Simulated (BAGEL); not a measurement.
# HF/STO-3G (density fitting with qzvpp-jkfit) run of C3H2OS (SMILES O=c1cc1S)

What is the vertical ionisation energy of C3H2OS at HF/STO-3G (density fitting with qzvpp-jkfit)? 

Program for the calculation: BAGEL 1.2.2.

1 further run of the same task is left out (set aside as unsound or not needed). Runs told in other sessions of the task aren't counted.

**1. The system as given**

C3H2OS: 7 atoms, total charge 0, spin state singlet. SMILES: `O=c1cc1S`. The coordinates come from a GFN2-xTB relaxation. This is one conformer, not always the lowest.

Bond lengths: O1–C2 1.189 Å, C2–C3 1.412 Å, C2–C4 1.454 Å, C3–C4 1.362 Å, C4–S5 1.700 Å, C3–H6 1.066 Å, S5–H7 1.339 Å. Angles: O1–C2–C3 155.4°, O1–C2–C4 147.9°, C3–C2–C4 56.7°, C2–C3–C4 63.2°, C2–C4–C3 60.1°, C2–C4–S5 155.5°, C3–C4–S5 144.4°, C2–C3–H6 151.3°, C4–C3–H6 145.5°, C4–S5–H7 95.9°.

**2. The energy at HF/STO-3G (density fitting with qzvpp-jkfit)**

Contents of input.json:

```json
{ "bagel": [

{
  "title": "molecule",
  "basis": "sto-3g",
  "df_basis": "qzvpp-jkfit",
  "angstrom": "true",
  "geometry": [
    { "atom": "O", "xyz": [   -1.209600,   -1.416590,    1.167310 ] },
    { "atom": "C", "xyz": [   -0.338690,   -0.726040,    0.743650 ] },
    { "atom": "C", "xyz": [    0.959640,   -0.172460,    0.711880 ] },
    { "atom": "C", "xyz": [    0.092660,    0.239170,   -0.253930 ] },
    { "atom": "S", "xyz": [   -0.087020,    1.241350,   -1.615290 ] },
    { "atom": "H", "xyz": [    1.946640,   -0.081730,    1.103130 ] },
    { "atom": "H", "xyz": [   -1.363630,    0.916300,   -1.856740 ] }
  ]
},
{
  "title": "hf"
},
{
  "title": "print",
  "file": "orbitals.molden",
  "orbitals": "true"
}

]}
```

Launch:

```bash
BAGEL_NUM_THREADS=1 BAGEL input.json > input.out
```

The program printed:

```text
* using 1 threads per process

  ===============================================================
  ===============================================================

  *** Geometry ***

  { "atom" : "O", "xyz" : [     -2.285813,     -2.676967,      2.205896 ] },
  { "atom" : "C", "xyz" : [     -0.640031,     -1.372017,      1.405295 ] },
  { "atom" : "C", "xyz" : [      1.813457,     -0.325902,      1.345258 ] },
  { "atom" : "C", "xyz" : [      0.175102,      0.451966,     -0.479858 ] },
  { "atom" : "S", "xyz" : [     -0.164444,      2.345812,     -3.052456 ] },
  { "atom" : "H", "xyz" : [      3.678616,     -0.154447,      2.084614 ] },
  { "atom" : "H", "xyz" : [     -2.576887,      1.731556,     -3.508730 ] },

  Number of auxiliary basis functions:      466

  Since a DF basis is specified, we compute 2- and 3-index integrals:
    o Being stored without compression. Storage requirement is 0.004 GB

  Number of basis functions:       31
  Number of electrons      :       44

    * METHOD: MOLECULE                             0.15

  *** RHF ***

  === Nuclear Repulsion ===
   182.6414999390

      * DIIS with orbital gradients will be used.

  === RHF iteration (sto-3g) ===
      0       -580.10143949          0.02065504           0.02
      1       -580.18130429          0.01652649           0.02
      2       -580.24912154          0.00165046           0.02
      3       -580.25137756          0.00051068           0.02
      4       -580.25164168          0.00019954           0.02
      5       -580.25167836          0.00008436           0.02
      6       -580.25168191          0.00002272           0.02
      7       -580.25168228          0.00000731           0.02
      8       -580.25168232          0.00000128           0.02
      9       -580.25168232          0.00000055           0.02
     10       -580.25168232          0.00000028           0.02
     11       -580.25168232          0.00000009           0.02
     12       -580.25168232          0.00000004           0.02
     13       -580.25168232          0.00000002           0.01
     14       -580.25168232          0.00000001           0.02
    * SCF iteration converged.

    * Permanent dipole moment:
           (   -0.481624,    -0.704778,     0.642075) a.u.

    * METHOD: HF                                   0.31

    * METHOD: PRINT                                0.00

  ===============================================================
```

Wall time 0.62 s (1 thread of Intel Xeon at 2.60GHz (Ice Lake), shared host); peak memory 0.083 GiB.

**3. The doublet cation**

Contents of input.json:

```json
{ "bagel" : [

{
  "title" : "molecule",
  "basis" : "sto-3g",
  "df_basis" : "qzvpp-jkfit",
  "angstrom" : true,
  "geometry" : [
    { "atom" : "O", "xyz" : [   -1.209600,   -1.416590,    1.167310 ] },
    { "atom" : "C", "xyz" : [   -0.338690,   -0.726040,    0.743650 ] },
    { "atom" : "C", "xyz" : [    0.959640,   -0.172460,    0.711880 ] },
    { "atom" : "C", "xyz" : [    0.092660,    0.239170,   -0.253930 ] },
    { "atom" : "S", "xyz" : [   -0.087020,    1.241350,   -1.615290 ] },
    { "atom" : "H", "xyz" : [    1.946640,   -0.081730,    1.103130 ] },
    { "atom" : "H", "xyz" : [   -1.363630,    0.916300,   -1.856740 ] }
  ]
},
{ "title" : "uhf", "charge" : 1, "nopen" : 1 },
{ "title" : "print", "file" : "orbitals.molden", "orbitals" : true }

]}
```

Launch:

```bash
BAGEL_NUM_THREADS=1 BAGEL input.json > input.out
```

The program printed:

```text
* using 1 threads per process

  ===============================================================
  ===============================================================

  *** Geometry ***

  { "atom" : "O", "xyz" : [     -2.285813,     -2.676967,      2.205896 ] },
  { "atom" : "C", "xyz" : [     -0.640031,     -1.372017,      1.405295 ] },
  { "atom" : "C", "xyz" : [      1.813457,     -0.325902,      1.345258 ] },
  { "atom" : "C", "xyz" : [      0.175102,      0.451966,     -0.479858 ] },
  { "atom" : "S", "xyz" : [     -0.164444,      2.345812,     -3.052456 ] },
  { "atom" : "H", "xyz" : [      3.678616,     -0.154447,      2.084614 ] },
  { "atom" : "H", "xyz" : [     -2.576887,      1.731556,     -3.508730 ] },

  Number of auxiliary basis functions:      466

  Since a DF basis is specified, we compute 2- and 3-index integrals:
    o Being stored without compression. Storage requirement is 0.004 GB

  Number of basis functions:       31
  Number of electrons      :       44

    * METHOD: MOLECULE                             0.15

  *** Open-shell HF ***

  === Nuclear Repulsion ===
   182.6414999390

      * DIIS with orbital gradients will be used.

  === UHF iteration (sto-3g) ===
      0       -579.82256736          0.04900764           0.03
      1       -579.90607834          0.04547094           0.03
      2       -579.98156148          0.02906974           0.03
      3       -580.04692061          0.00544260           0.03
      4       -580.05910072          0.00277328           0.03
      5       -580.06192913          0.00091069           0.03
      6       -580.06213755          0.00034100           0.03
      7       -580.06219444          0.00016152           0.03
      8       -580.06220884          0.00009539           0.03
      9       -580.06221433          0.00005790           0.03
     10       -580.06221700          0.00004365           0.03
     11       -580.06221871          0.00003359           0.03
     12       -580.06221974          0.00002695           0.03
     13       -580.06222048          0.00002300           0.03
     14       -580.06222136          0.00001638           0.03
     15       -580.06222203          0.00000714           0.03
     16       -580.06222210          0.00000319           0.03
     17       -580.06222213          0.00000211           0.03
     18       -580.06222214          0.00000143           0.03
     19       -580.06222215          0.00000084           0.03
     20       -580.06222216          0.00000052           0.03
     21       -580.06222216          0.00000039           0.03
     22       -580.06222216          0.00000030           0.03
     23       -580.06222216          0.00000023           0.03
     24       -580.06222216          0.00000017           0.03
     25       -580.06222216          0.00000012           0.03
     26       -580.06222216          0.00000008           0.03
     27       -580.06222216          0.00000004           0.03
     28       -580.06222216          0.00000002           0.03
     29       -580.06222216          0.00000001           0.03
     30       -580.06222216          0.00000001           0.03
    * SCF iteration converged.

    * S^2 (UHF) is 0.7759

    * Permanent dipole moment:
           (   -0.162358,     0.253349,    -0.405315) a.u.

    * METHOD: UHF                                  1.03

    * METHOD: PRINT                                0.00

  ===============================================================
```

Run time: 1.4 s. Hardware: 1 thread of Intel Xeon at 2.60GHz (Ice Lake), shared host; peak memory 0.083 GiB.

**4. Results**

Level: HF/STO-3G (density fitting with qzvpp-jkfit).

```
                                          quantity          value
                      singlet C3H2OS: total energy  -580.25168 Eh
                     singlet C3H2OS: dipole moment         2.71 D
                       singlet C3H2OS: HOMO energy       -7.07 eV
                       singlet C3H2OS: LUMO energy        7.64 eV
                     singlet C3H2OS: HOMO–LUMO gap       14.71 eV
                      doublet cation: total energy  -580.06222 Eh
                              doublet cation: ⟨S²⟩          0.776
vertical ionisation energy (to the doublet cation)       5.155 eV
```

In words: The vertical ionisation energy comes to 5.16 eV (119 kcal/mol). The negative HOMO energy of the first species, 7.07 eV, lies 1.92 eV above that difference. In a minimal basis such a difference can be off by several eV, whatever the method.
